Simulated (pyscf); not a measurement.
# Four-centre exchange: `[NH2][InH2]` + `[NH3]` → `[NH2][InH][NH2]` + `[H][H]`

Gas phase, singlet surface, charge 0. Bonds broken: In2–H5, N7–H8. Bonds formed: In2–N7, H5–H8. PySCF, gas phase, ωB97X-D3(BJ)/def2-SVP geometries.

Transition state (Å):

```xyz
10

N     -2.1637    -0.2730     0.9709
In    -0.5297     0.8774     0.6107
H     -2.9244     0.1400     1.5044
H     -2.5640    -0.7730     0.1812
H     -0.5981     1.6685    -1.4085
H      0.1726     2.0561     1.6277
N      0.7544    -0.1426    -0.8193
H      0.0556     0.9150    -1.4380
H      1.7694    -0.0932    -0.7255
H      0.5082    -1.0951    -1.0922
```

One imaginary mode, 1344i cm⁻¹; descent along it reached the two sides named, in the forms told below.

```
bond    change  reactant side (Å)  saddle  product side
------  ------  -----------------  ------  ------------
In2–H5  breaks              1.732   2.170           4.2
N7–H8   breaks              1.019   1.410         2.558
In2–N7   forms              2.369   2.176         2.028
H5–H8    forms                3.3   0.998         0.764
```

Electronic energies relative to the separated reactants (kJ/mol):

```
level                   barrier  reaction energy  reverse barrier
----------------------  -------  ---------------  ---------------
ωB97X-D3(BJ)/def2-TZVP     92.9            +10.0             82.9
PBE/def2-TZVP              84.2            +18.0             66.2
r²SCAN/def2-TZVP           84.1            +13.9             70.2
B3LYP-D3(BJ)/def2-TZVP     95.7            +15.4             80.4
PBE0-D3(BJ)/def2-TZVP      89.6            +19.5             70.0
M06-2X/def2-TZVP           86.2             +0.5             85.8
ωB97M-D3(BJ)/def2-TZVP    103.7            +19.6             84.1
HF/def2-TZVP              156.5            +30.7            125.7
```

With ωB97M-D3(BJ)/def2-TZVP energies and thermal terms (ideal gas, 1 atm, RRHO with modes under 100 cm⁻¹ raised to 100, one conformer, R ln 2 for chiral ones without a mode under 150 cm⁻¹), in kJ/mol:

| T (K) | ΔH‡ | ΔG‡ | ΔH | ΔG |
|---|---|---|---|---|
| 298 | 94.9 | 137.0 | +8.4 | +14.2 |
| 600 | 96.5 | 179.3 | +14.5 | +17.6 |
| 900 | 99.9 | 220.0 | +19.0 | +18.1 |
| 1200 | 103.7 | 259.5 | +22.1 | +17.3 |

On the reactant side the descent ends in an adduct with a In–N contact, 82.9 kJ/mol under the separated species and 175.8 kJ/mol under the saddle at ωB97X-D3(BJ)/def2-TZVP. What is counted as formed (In–N) is already present as a longer contact in the reactant adduct; forming that adduct is a step of its own. At the saddle there is also a short H–In contact that neither side keeps. This is the saddle that the search found; another between the same sides may lie lower. Elements past Kr carry the def2 core potentials, without spin-orbit coupling.
